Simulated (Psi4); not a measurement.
# C2H4Cl2 (SMILES ClCCCl): PBE0/aug-cc-pVDZ (sweep point 1)

Aim: the vertical ionisation energy of C2H4Cl2 at PBE0/aug-cc-pVDZ (sweep point 1), from 2 runs. 

Program for the calculation: Psi4 1.11.

## 1. The system as given

C2H4Cl2: 8 atoms, total charge 0, spin state singlet. As SMILES, `ClCCCl`. The shape is that of a PBE0-D4/def2-TZVP optimisation. This is one conformer, not always the lowest.

Bond lengths: Cl1–C2 1.776 Å, C2–C3 1.504 Å, C3–Cl4 1.776 Å, C2–H5 1.091 Å, C2–H6 1.089 Å, C3–H7 1.091 Å, C3–H8 1.089 Å. Some angles: Cl1–C2–C3 112.5°, C2–C3–Cl4 112.5°, Cl1–C2–H5 107.0°, Cl1–C2–H6 107.4°, C3–C2–H5 109.3°, C3–C2–H6 111.2°, C2–C3–H7 109.3°, C2–C3–H8 111.2°, Cl4–C3–H7 107.0°, Cl4–C3–H8 107.4°.

## 2. The energy at PBE0/aug-cc-pVDZ (sweep point 1)

job.in

```
memory 1600 mb

molecule {
  0 1
  Cl    -2.043530     0.146710    -0.469250
  C     -0.462920     0.562090     0.226000
  C      0.627600    -0.371560    -0.222240
  Cl     0.432340    -2.010930     0.432390
  H     -0.226170     1.575680    -0.101920
  H     -0.570340     0.551100     1.309740
  H      1.589520     0.001780     0.133100
  H      0.653500    -0.454880    -1.307840
  symmetry c1
}

set basis aug-cc-pVDZ
set reference rks
set puream true
set scf_type pk
set dft_radial_points 99
set dft_spherical_points 590

energy('pbe0')
print_variables()
```

Run with:

```bash
psi4 job.in job.out -n 1
```

job.out, cut to the lines that bear on the results:

```text
[...]
  Running in c1 symmetry.
[...]
  Nuclear repulsion =  203.328104676692249
[...]
  Multiplicity = 1
[...]
  Nalpha       = 25
  Nbeta        = 25
[...]
    Number of basis functions: 136
[...]
   @RKS iter   1:  -998.39370017128726    2.90347e-02   5.06368e-03 ADIIS/DIIS
[...]
   @RKS iter   8:  -998.64597571075569   -1.37470e-08   2.78288e-07 DIIS
[...]
    Orbital Energies [Eh]
    ---------------------
    Doubly Occupied:
       1A   -101.718732     2A   -101.718731     3A    -10.311054
       4A    -10.310804     5A     -9.533844     6A     -9.533841
       7A     -7.268554     8A     -7.268553     9A     -7.258871
      10A     -7.258870    11A     -7.258675    12A     -7.258674
      13A     -0.921355    14A     -0.871019    15A     -0.758501
      16A     -0.645514    17A     -0.514203    18A     -0.505087
      19A     -0.462368    20A     -0.422642    21A     -0.415652
      22A     -0.330271    23A     -0.323563    24A     -0.316011
      25A     -0.313401
[...]
  @RKS Final Energy:  -998.64597571075569
   => Energetics <=
    Nuclear Repulsion Energy =            203.3281046766922486
    One-Electron Energy =               -1780.3161003858817821
    Two-Electron Energy =                 630.0809147530865175
    DFT Exchange-Correlation Energy =     -51.7388947546525984
    Empirical Dispersion Energy =           0.0000000000000000
    VV10 Nonlocal Energy =                  0.0000000000000000
    Total Energy =                       -998.6459757107556925
[...]
 Multipole Moments:
 ------------------------------------------------------------------------------------
     Multipole            Electronic (a.u.)      Nuclear  (a.u.)        Total (a.u.)
 ------------------------------------------------------------------------------------
 L = 1.  Multiply by 2.5417464519 to convert [e a0] to [Debye]
 Dipole X            :         -3.1603445            3.8673445            0.7070000
 Dipole Y            :         -3.6566839            4.4746982            0.8180143
 Dipole Z            :         -0.0722901            0.0884654            0.0161753
 Magnitude           :                                                    1.0813223
[...]
```

Wall time 26 s (1 thread of Intel Xeon 6975P-C (Granite Rapids), shared host); peak memory 1.1 GiB.

## 3. The doublet cation

calc.in

```
memory 1600 MB

molecule {
  1 2
  Cl    -2.043530     0.146710    -0.469250
  C     -0.462920     0.562090     0.226000
  C      0.627600    -0.371560    -0.222240
  Cl     0.432340    -2.010930     0.432390
  H     -0.226170     1.575680    -0.101920
  H     -0.570340     0.551100     1.309740
  H      1.589520     0.001780     0.133100
  H      0.653500    -0.454880    -1.307840
  symmetry c1
}

set {
  basis                aug-cc-pVDZ
  reference            uks
  puream               true
  scf_type             pk
  dft_radial_points    99
  dft_spherical_points 590
  maxiter              100
}

energy("pbe0")
```

Run with:

```bash
psi4 calc.in calc.out -n 1
```

calc.out, cut to the lines that bear on the results:

```text
[...]
  Running in c1 symmetry.
[...]
  Nuclear repulsion =  203.328104676692249
[...]
  Multiplicity = 2
[...]
  Nalpha       = 25
  Nbeta        = 24
[...]
    Number of basis functions: 136
[...]
   @UKS iter   1:  -998.00942746775263    4.13307e-01   5.01204e-03 ADIIS/DIIS
[...]
   @UKS iter  12:  -998.25237741962815   -7.27280e-07   6.89067e-07 DIIS
[...]
   @S^2 Observed:                7.536561230E-01
[...]
    Orbital Energies [Eh]
    ---------------------
    Alpha Occupied:
       1A   -101.994292     2A   -101.994291     3A    -10.529125
       4A    -10.528873     5A     -9.806127     6A     -9.806125
       7A     -7.540574     8A     -7.540573     9A     -7.537450
      10A     -7.537449    11A     -7.528064    12A     -7.528063
      13A     -1.166085    14A     -1.127950    15A     -0.993997
      16A     -0.868526    17A     -0.738289    18A     -0.730557
      19A     -0.689046    20A     -0.656028    21A     -0.649063
      22A     -0.579768    23A     -0.579026    24A     -0.572851
      25A     -0.554305
    Alpha Virtual:
[...]
  @UKS Final Energy:  -998.25237741962815
   => Energetics <=
    Nuclear Repulsion Energy =            203.3281046766922486
    One-Electron Energy =               -1767.9630533179777103
    Two-Electron Energy =                 617.8522999298760396
    DFT Exchange-Correlation Energy =     -51.4697287082186108
    Empirical Dispersion Energy =           0.0000000000000000
    VV10 Nonlocal Energy =                  0.0000000000000000
    Total Energy =                       -998.2523774196281465
[...]
 Multipole Moments:
 ------------------------------------------------------------------------------------
     Multipole            Electronic (a.u.)      Nuclear  (a.u.)        Total (a.u.)
 ------------------------------------------------------------------------------------
 L = 1.  Multiply by 2.5417464519 to convert [e a0] to [Debye]
 Dipole X            :         -3.1461959            3.8673445            0.7211486
 Dipole Y            :         -3.6402794            4.4746982            0.8344188
 Dipole Z            :         -0.0719700            0.0884654            0.0164954
 Magnitude           :                                                    1.1029878
[...]
```

Run time: 48 s. Hardware: 1 thread of Intel Xeon 6975P-C (Granite Rapids), shared host; peak memory 1.1 GiB.

## 4. Summary of results

At PBE0/aug-cc-pVDZ (sweep point 1):

```
                                          quantity          value
                     singlet C2H4Cl2: total energy  -998.64598 Eh
                    singlet C2H4Cl2: dipole moment         2.75 D
                      singlet C2H4Cl2: HOMO energy       -8.53 eV
                      singlet C2H4Cl2: LUMO energy       -0.29 eV
                    singlet C2H4Cl2: HOMO–LUMO gap        8.24 eV
                      doublet cation: total energy  -998.25238 Eh
doublet cation: HOMO energy (highest over α and β)      -14.28 eV
 doublet cation: LUMO energy (lowest over α and β)      -12.91 eV
                              doublet cation: ⟨S²⟩          0.754
vertical ionisation energy (to the doublet cation)      10.710 eV
```

In words: Removing an electron at fixed nuclei costs 10.71 eV (1033 kJ/mol). −ε(HOMO) before ionisation, 8.53 eV, is 2.18 eV below this ionisation energy.
